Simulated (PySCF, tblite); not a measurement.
# C₃H₃N: changes of charge, part 2 of 2

tblite 0.8.0 and PySCF 2.14.0. Atoms count from 0. The steps go on from the part before.

## 11. Harmonic vibrations (C₃H₃N+ (doublet), [CH2][CH+]C#N): PBE0-D3(BJ)/def2-SVP

Job settings and geometry (Å):

```
{"job": {"xc": "PBE0", "basis": "def2-SVP", "d3": "d3bj", "grid": 2, "kind": "hessian"}, "charge": 1, "multiplicity": 2}
C     -1.034598     0.264542    -0.056083
C      0.140705    -0.500061    -0.066913
C      1.382874     0.099383     0.093455
N      2.437088     0.609915     0.228777
H     -1.003602     1.353265     0.078153
H     -2.007588    -0.225767    -0.183207
H      0.110858    -1.591220    -0.202715
```

Standard output:

```text
coarse grid: 6184 points
cycle   1  E = -170.0248385905  dE =  7.251e-01  |g| = 2.985e-01  |ddm| = 2.048e+00
cycle   2  E = -169.8024394201  dE =  2.224e-01  |g| = 7.148e-01  |ddm| = 8.255e-01
cycle   3  E = -170.0843723169  dE = -2.819e-01  |g| = 4.800e-02  |ddm| = 5.750e-01
cycle   4  E = -170.0857518741  dE = -1.380e-03  |g| = 2.542e-02  |ddm| = 6.980e-02
cycle   5  E = -170.0862549440  dE = -5.031e-04  |g| = 8.242e-03  |ddm| = 3.011e-02
cycle   6  E = -170.0863509554  dE = -9.601e-05  |g| = 5.206e-03  |ddm| = 1.437e-02
cycle   7  E = -170.0864231219  dE = -7.217e-05  |g| = 2.200e-03  |ddm| = 1.571e-02
cycle   8  E = -170.0864343065  dE = -1.118e-05  |g| = 6.622e-04  |ddm| = 7.140e-03
cycle   9  E = -170.0864355658  dE = -1.259e-06  |g| = 5.207e-04  |ddm| = 2.101e-03
final grid: 60736 points
cycle  10  E = -170.1091915881  dE = -1.142e-05  |g| = 2.380e-03  |ddm| = 1.012e-02
cycle  11  E = -170.1091926027  dE = -1.015e-06  |g| = 2.218e-03  |ddm| = 4.333e-03
cycle  12  E = -170.1091949603  dE = -2.358e-06  |g| = 4.844e-04  |ddm| = 1.981e-03
cycle  13  E = -170.1091950907  dE = -1.304e-07  |g| = 2.074e-04  |ddm| = 5.411e-04
cycle  14  E = -170.1091951198  dE = -2.903e-08  |g| = 1.638e-04  |ddm| = 2.619e-04
cycle  15  E = -170.1091951539  dE = -3.415e-08  |g| = 4.530e-05  |ddm| = 3.191e-04
cycle  16  E = -170.1091951603  dE = -6.381e-09  |g| = 2.957e-05  |ddm| = 1.766e-04
cycle  17  E = -170.1091951614  dE = -1.101e-09  |g| = 1.231e-05  |ddm| = 6.115e-05
cycle  18  E = -170.1091951616  dE = -2.628e-10  |g| = 4.249e-06  |ddm| = 3.251e-05
cycle  19  E = -170.1091951617  dE = -2.649e-11  |g| = 7.397e-07  |ddm| = 1.095e-05
converged SCF energy = -170.1091951617

mode    cm-1
  1     213.3
  2     264.0
  3     444.2
  4     560.9
  5     846.0
  6     926.3
  7    1065.3
  8    1115.6
  9    1259.8
 10    1421.0
 11    1543.3
 12    2212.6
 13    3156.7
 14    3181.1
 15    3287.7
ZPE 128.585  H(298)-E 142.834  G(298)-E 58.031 kJ/mol  S 284.43 J/(mol K)
```

It took 2.1 min on 1 thread of Intel Xeon Platinum 8259CL at 2.50GHz, shared host; peak memory 1.2 GiB.

Zero-point energy 128.59 kJ/mol (xTB gave 119.60).

## 12. Single point (C3H3N): wB97X-D3(BJ)/ma-def2-TZVP

Geometry: PBE0-D3(BJ)/def2-SVP, that of another charge or spin state.

Settings changed since step 11:

```diff
@@ -1,2 +1,2 @@
-{"job": {"xc": "PBE0", "basis": "def2-SVP", "d3": "d3bj", "grid": 2, "kind": "hessian"}, "charge": 1, "multiplicity": 2}
+{"job": {"kind": "sp", "xc": "wB97X", "basis": "ma-def2-TZVP", "d3": "d3bj", "grid": 2}, "charge": 0, "multiplicity": 1}
 C     -1.034598     0.264542    -0.056083
```

Standard output:

```text
coarse grid: 6184 points
cycle   1  E = -170.8988968433  dE =  4.132e-01  |g| = 4.773e-01  |ddm| = 2.048e+00
cycle   2  E = -170.8387863248  dE =  6.011e-02  |g| = 7.732e-01  |ddm| = 7.958e-01
cycle   3  E = -170.9636133928  dE = -1.248e-01  |g| = 3.798e-02  |ddm| = 4.108e-01
cycle   4  E = -170.9640853585  dE = -4.720e-04  |g| = 1.763e-02  |ddm| = 7.982e-02
cycle   5  E = -170.9641647608  dE = -7.940e-05  |g| = 8.233e-03  |ddm| = 1.958e-02
cycle   6  E = -170.9641838161  dE = -1.906e-05  |g| = 1.239e-03  |ddm| = 1.047e-02
cycle   7  E = -170.9641846094  dE = -7.932e-07  |g| = 5.363e-04  |ddm| = 3.305e-03
final grid: 60736 points
cycle   8  E = -170.9518017082  dE = -2.157e-05  |g| = 1.590e-03  |ddm| = 5.859e-02
cycle   9  E = -170.9518021630  dE = -4.549e-07  |g| = 9.637e-04  |ddm| = 3.535e-03
cycle  10  E = -170.9518023567  dE = -1.937e-07  |g| = 3.710e-04  |ddm| = 7.990e-04
cycle  11  E = -170.9518023839  dE = -2.717e-08  |g| = 1.933e-04  |ddm| = 3.210e-04
cycle  12  E = -170.9518023911  dE = -7.231e-09  |g| = 4.891e-05  |ddm| = 1.451e-04
converged SCF energy = -170.9518023911
```

It took 6.7 s on 1 thread of Intel Xeon Platinum 8259CL at 2.50GHz, shared host; peak memory 0.58 GiB.

## 13. Single point (C₃H₃N+ (doublet), [CH2][CH+]C#N): wB97X-D3(BJ)/ma-def2-TZVP

Geometry: PBE0-D3(BJ)/def2-SVP.

Settings changed since step 12:

```diff
@@ -1,2 +1,2 @@
-{"job": {"kind": "sp", "xc": "wB97X", "basis": "ma-def2-TZVP", "d3": "d3bj", "grid": 2}, "charge": 0, "multiplicity": 1}
+{"job": {"kind": "sp", "xc": "wB97X", "basis": "ma-def2-TZVP", "d3": "d3bj", "grid": 2}, "charge": 1, "multiplicity": 2}
 C     -1.034598     0.264542    -0.056083
```

Standard output:

```text
final grid: 60736 points
cycle   1  E = -170.5582221629  dE = -2.934e-02  |g| = 1.163e-01  |ddm| = 2.924e-01
cycle   2  E = -170.5633362629  dE = -5.114e-03  |g| = 6.089e-02  |ddm| = 1.339e-01
cycle   3  E = -170.5652041630  dE = -1.868e-03  |g| = 1.372e-02  |ddm| = 4.387e-02
cycle   4  E = -170.5654264403  dE = -2.223e-04  |g| = 7.972e-03  |ddm| = 1.640e-02
cycle   5  E = -170.5655774830  dE = -1.510e-04  |g| = 6.045e-03  |ddm| = 1.519e-02
cycle   6  E = -170.5656224239  dE = -4.494e-05  |g| = 2.207e-03  |ddm| = 6.914e-03
cycle   7  E = -170.5656381271  dE = -1.570e-05  |g| = 9.410e-04  |ddm| = 5.906e-03
cycle   8  E = -170.5656422250  dE = -4.098e-06  |g| = 5.032e-04  |ddm| = 2.694e-03
cycle   9  E = -170.5656434796  dE = -1.255e-06  |g| = 2.169e-04  |ddm| = 1.819e-03
cycle  10  E = -170.5656436535  dE = -1.739e-07  |g| = 8.227e-05  |ddm| = 6.633e-04
cycle  11  E = -170.5656436796  dE = -2.615e-08  |g| = 5.774e-05  |ddm| = 2.327e-04
cycle  12  E = -170.5656436865  dE = -6.887e-09  |g| = 1.500e-05  |ddm| = 1.372e-04
converged SCF energy = -170.5656436865
```

Run time: 17 s. Hardware: 1 thread of Intel Xeon Platinum 8259CL at 2.50GHz, shared host; peak memory 0.59 GiB.

## 14. Single point (C3H3N): wB97X-D3(BJ)/ma-def2-TZVP in acetonitrile

Geometry: PBE0-D3(BJ)/def2-SVP.

Job settings and geometry (Å):

```
{"job": {"kind": "sp", "xc": "wB97X", "basis": "ma-def2-TZVP", "d3": "d3bj", "grid": 2, "solvent": "acetonitrile"}, "charge": 0, "multiplicity": 1}
C     -1.026216     0.252331    -0.013764
C      0.100059    -0.469412    -0.047852
C      1.401831     0.112546     0.044956
N      2.464863     0.569887     0.119234
H     -1.006365     1.340003     0.088354
H     -2.000050    -0.236549    -0.088307
H      0.071078    -1.558983    -0.150278
```

Standard output:

```text
final grid: 60736 points
cycle   1  E = -170.9695332266  dE = -1.317e-03  |g| = 5.188e-02  |ddm| = 1.565e-01
cycle   2  E = -170.9693496347  dE =  1.836e-04  |g| = 6.349e-02  |ddm| = 9.035e-02
cycle   3  E = -170.9701657741  dE = -8.161e-04  |g| = 6.768e-03  |ddm| = 3.292e-02
cycle   4  E = -170.9701901872  dE = -2.441e-05  |g| = 3.308e-03  |ddm| = 2.678e-02
cycle   5  E = -170.9701938674  dE = -3.680e-06  |g| = 4.461e-04  |ddm| = 8.175e-03
cycle   6  E = -170.9701941107  dE = -2.433e-07  |g| = 2.560e-04  |ddm| = 1.784e-03
cycle   7  E = -170.9701941588  dE = -4.805e-08  |g| = 6.444e-05  |ddm| = 6.246e-04
cycle   8  E = -170.9701941625  dE = -3.773e-09  |g| = 1.569e-05  |ddm| = 2.680e-04
converged SCF energy = -170.9701941625
```

Wall time 5.8 s (1 thread of Intel Xeon Platinum 8259CL at 2.50GHz, shared host); peak memory 0.6 GiB.

## 15. Single point (C₃H₃N+ (doublet), [CH2][CH+]C#N): wB97X-D3(BJ)/ma-def2-TZVP in acetonitrile

Geometry: PBE0-D3(BJ)/def2-SVP.

Job settings and geometry (Å):

```
{"job": {"kind": "sp", "xc": "wB97X", "basis": "ma-def2-TZVP", "d3": "d3bj", "grid": 2, "solvent": "acetonitrile"}, "charge": 1, "multiplicity": 2}
C     -1.034598     0.264542    -0.056083
C      0.140705    -0.500061    -0.066913
C      1.382874     0.099383     0.093455
N      2.437088     0.609915     0.228777
H     -1.003602     1.353265     0.078153
H     -2.007588    -0.225767    -0.183207
H      0.110858    -1.591220    -0.202715
```

Standard output:

```text
final grid: 60736 points
cycle   1  E = -170.6722389215  dE = -2.100e-03  |g| = 5.349e-02  |ddm| = 1.566e-01
cycle   2  E = -170.6720087493  dE =  2.302e-04  |g| = 6.370e-02  |ddm| = 8.424e-02
cycle   3  E = -170.6738127108  dE = -1.804e-03  |g| = 9.010e-03  |ddm| = 3.384e-02
cycle   4  E = -170.6740269004  dE = -2.142e-04  |g| = 5.494e-03  |ddm| = 2.656e-02
cycle   5  E = -170.6741124007  dE = -8.550e-05  |g| = 2.598e-03  |ddm| = 1.352e-02
cycle   6  E = -170.6741623697  dE = -4.997e-05  |g| = 1.054e-03  |ddm| = 1.125e-02
cycle   7  E = -170.6741682698  dE = -5.900e-06  |g| = 5.217e-04  |ddm| = 3.914e-03
cycle   8  E = -170.6741695387  dE = -1.269e-06  |g| = 3.302e-04  |ddm| = 1.539e-03
cycle   9  E = -170.6741699200  dE = -3.813e-07  |g| = 1.116e-04  |ddm| = 1.020e-03
cycle  10  E = -170.6741699726  dE = -5.263e-08  |g| = 6.004e-05  |ddm| = 4.156e-04
cycle  11  E = -170.6741699865  dE = -1.395e-08  |g| = 3.010e-05  |ddm| = 1.971e-04
cycle  12  E = -170.6741699888  dE = -2.235e-09  |g| = 2.501e-05  |ddm| = 1.020e-04
converged SCF energy = -170.6741699888
```

It took 13 s on 1 thread of Intel Xeon Platinum 8259CL at 2.50GHz, shared host; peak memory 0.6 GiB.

## 16. Changes of charge: wB97X-D3(BJ)/ma-def2-TZVP

This step combines the energies above: geometries from PBE0-D3(BJ)/def2-SVP, zero-point and thermal terms from PBE0-D3(BJ)/def2-SVP.

Job settings and geometry (Å):

```
{"job": {"kind": "rx", "dirs": [1], "geom": {"xc": "PBE0", "basis": "def2-SVP", "d3": "d3bj", "grid": 1}, "hess": 1, "level": {"xc": "wB97X", "basis": "ma-def2-TZVP", "d3": "d3bj", "solvents": ["acetonitrile"]}}, "charge": 0, "multiplicity": 1}
C     -1.026216     0.252331    -0.013764
C      0.100059    -0.469412    -0.047852
C      1.401831     0.112546     0.044956
N      2.464863     0.569887     0.119234
H     -1.006365     1.340003     0.088354
H     -2.000050    -0.236549    -0.088307
H      0.071078    -1.558983    -0.150278
```

Output (the driver's rows laid out field by field):

```text
ionisation and electron attachment, wB97X-D3(BJ)/ma-def2-TZVP // PBE0-D3(BJ)/def2-SVP

row 1
  change                  oxidation
  charge                  1
  multiplicity            2
  vertical_ev             10.8635
  vertical_s2             0.782
  formula                 C3H3N
  smiles                  [CH2][CH+]C#N
  kept                    yes
  pieces                  1
  point_group             Cs
  adiabatic_electronic_ev 10.7364
  adiabatic_ev            10.683
  free_energy_ev          10.6569
  s2                      0.787
  bonds_moved             0 1 1.338 1.402; 1 2 1.429 1.389; 2 3 1.16 1.179; 1 6 1.095 1.1
  spin_on                 0 C 0.452; 3 N 0.447; 1 C 0.241; 2 C -0.109
  charge_moved            3 N 0.282; 0 C 0.248; 1 C 0.166
  vertical_back_ev        10.5079
  relaxation_parent_ev    0.2285
  relaxation_ion_ev       0.1271
  reorganisation_ev       0.3556
  solution                solvent acetonitrile, absolute_potential_v 7.9758, solvation_parent_kj -26.24, solvation_ion_kj -284.94
```

It took 4.9 min on 1 thread of Intel Xeon Platinum 8259CL at 2.50GHz, shared host; peak memory 0.6 GiB.

Energy taken up on oxidation, or given off on reduction (eV; adiabatic with zero-point energy):

| change | product | vertical | adiabatic | free energy | reorganisation | ⟨S²⟩ |
| --- | --- | --- | --- | --- | --- | --- |
| oxidation (multiplicity 2) | [CH2][CH+]C#N | 10.86 | 10.68 | 10.66 | 0.36 | 0.79 |

On oxidation to multiplicity 2 charge changes most on N3 (+0.28 e), C0 (+0.25 e), C1 (+0.17 e); the spin sits on C0 (0.45), N3 (0.45), C1 (0.24); the bond C0–C1 goes from 1.338 to 1.402 Å; the absolute potential is 7.98 V in acetonitrile.

## 17. Outcome

The summary covers parts 1 to 2.

| quantity | value |
| --- | --- |
| strongest single infrared mode (GFN2-xTB) | 2378 cm⁻¹, 127 km/mol |
| zero-point energy (GFN2-xTB) | 30.9 kcal/mol |
| point group | Cs |
| rotational constants (main isotopes) | 50.37, 4.95, 4.50 GHz |
| surface potential, least and greatest | -1.76 V and 1.58 V |
| ionisation energy (wB97X-D3(BJ)/ma-def2-TZVP) | vertical 10.86 eV, adiabatic 10.68 eV |

In words: All 15 modes are real, so the xTB geometry is a minimum. The strongest single mode, at 2378 cm⁻¹, moves mainly C2 and N3. GFN2-xTB is a fitted tight-binding method: band positions and strengths are rough. Its intensities can rank the bands wrongly. The optimisation took 2 steps and gained 0.036 eV; among the close pairs (by a distance rule), C1–C2 changed most, from 1.411 to 1.429 Å (PBE0/def2-SVP). At wB97X-D3(BJ)/ma-def2-TZVP, relaxation with the zero-point term after oxidation moves the energy taken up from 10.86 eV (vertical) to 10.68 eV (adiabatic, with zero-point energy).
